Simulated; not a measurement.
PBE against FCI for HN. Each level is taken at its own relaxed geometries (where no basis is named, cc-pVDZ; correlated levels with the program's default frozen cores; DFT functionals carry a dispersion term only where D3 is named).

The structure compared is the lowest at FCI among those that both levels reach and that pass the checks made (modes over 15 cm⁻¹, clear bonding, no singlet with degenerate open orbitals and, where defined, T1 under 0.022 for singlets or 0.03 for open shells and <S²> within 0.1 of the pure value). Its geometry at FCI:

```xyz
2

N      0.5277     0.0111    -0.0218
H     -0.5277    -0.0111     0.0218
```
Charge 0, spin multiplicity 3.

| quantity | HF | PBE | PBE0 | MP2 | CCSD(T) | FCI | PBE − FCI |
|---|---|---|---|---|---|---|---|
| mean N–H bond of the triplet (Å) | 1.031 | 1.065 | 1.051 | 1.046 | 1.056 | 1.056 | +0.008 |
| highest mode of the triplet (cm⁻¹) | 3478 | 3090 | 3251 | 3339 | 3197 | 3188 | -98 |

Open shells are unrestricted. FCI started from a stationary point reached with frozen-core CCSD(T)/cc-pVDZ. Multiplicity 1 is left out (<S²> = 1.003 at PBE). Multiplicity 5 is left out (a loose contact at FCI). The multiplicity alone is fixed; the levels may sit in different spatial states. 

Full CI is exact within this basis and frozen core, and small bases are far from the limit. Differences are taken before rounding.
Like structures have the same bonds, angles within 12° and torsions within 30°; open shells and d-metal species must also agree within 0.045 Å and 12 % in the top mode, and such a diatomic may not be both longer by over 0.015 Å and stiffer by over 3 % at one level, to screen out the grossest mismatches of electronic state.
FCI: Full CI is exact only within this basis and frozen core, and gives the lowest state of the symmetry of its starting determinant.
Bonds are judged by distance (1.2 times the sum of covalent radii, 1.32 for bridging hydrogen, 1.5 where pieces are held stiffly; atoms across a flat four-ring of two O, N, S or halogen bridges, and doubly bridged s-block atoms, are not joined).
